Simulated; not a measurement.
Consider the substitution at a C–C bond: `CC(N)C=O` + `SS` → `O=CSS` + `CCN`.

Computed with an electronic-structure code on PBE0-D4/def2-TZVP structures; ΔE is electronic, products minus reactants. CCSD(T)/CBS is the MP2 limit (def2-TZVPP, def2-QZVPP) plus CCSD(T) − MP2 in def2-TZVPP, frozen cores. This one scheme is used for every species. Each species was taken in one conformer, which may not be the lowest.

`CC(N)C=O`:

```xyz
12

C     1.243   -0.003   -0.328
C    -0.201   -0.339    0.018
N    -0.479    0.054    1.387
C    -1.088    0.472   -0.901
O    -1.631    0.040   -1.879
H     1.468   -0.272   -1.361
H     1.923   -0.557    0.325
H     1.433    1.064   -0.189
H    -0.387   -1.399   -0.200
H    -1.349   -0.342    1.718
H     0.256   -0.254    2.009
H    -1.185    1.537   -0.597
```

`SS`:

Z-matrix (Å, degrees):
```
S
S 1 2.046
H 1 1.347 2 98.6
H 2 1.347 1 98.6 3 -90.5
```

`O=CSS`:

Z-matrix (Å, degrees):
```
C
S 1 1.780
O 1 1.190 2 127.1
H 1 1.108 2 108.8 3 179.3
S 2 2.035 1 103.4 3 4.6
H 5 1.346 2 97.6 1 -85.3
```

`CCN`:

```xyz
10

C    -0.850    0.647    0.095
C     0.007   -0.500   -0.418
N     1.327   -0.619    0.180
H    -1.825    0.671   -0.400
H    -0.361    1.610   -0.081
H    -1.024    0.554    1.171
H     0.139   -0.405   -1.501
H    -0.517   -1.449   -0.263
H     1.249   -0.740    1.183
H     1.858    0.231    0.032
```

| species | CCSD(T)/CBS(def2) energy (Eh) |
| --- | --- |
| `CC(N)C=O` | -248.22854 |
| `SS` | -796.74576 |
| `O=CSS` | -909.96201 |
| `CCN` | -135.01652 |

Work out ΔE.

ΔE = (-909.96201) + (-135.01652) − (-248.22854) − (-796.74576) = -0.00423 Eh = -11.1 kJ/mol.

Largest T1 diagnostic among the species: 0.017.

At CCSD(T), def2-SVP lies +3.4 kJ/mol from the extrapolated value and def2-TZVPP +1.4 kJ/mol. From r2SCAN to r2SCAN0 (25 % exact exchange), in def2-TZVPP and without D4, ΔE moves by +10.1 kJ/mol.

Wall times of runs on species here (4 to 12 atoms): CCSD(T)/def2-SVP single point (4 runs), 0.2 to 4.1 s each on 2 to 4 threads; MP2/def2-QZVPP single point (3 runs), 8.5 to 17 s each on 2 to 4 threads; CCSD(T)/def2-QZVPP single point, 21 s on 2 threads; PBE0-D4/def2-TZVP vibrational analysis (4 runs), 11 to 89 s each on 2 to 4 threads. They ran on Arm Neoverse V2 or Intel Xeon 6975P-C (where recorded). Some hosts were shared with other jobs. The program was a development build.
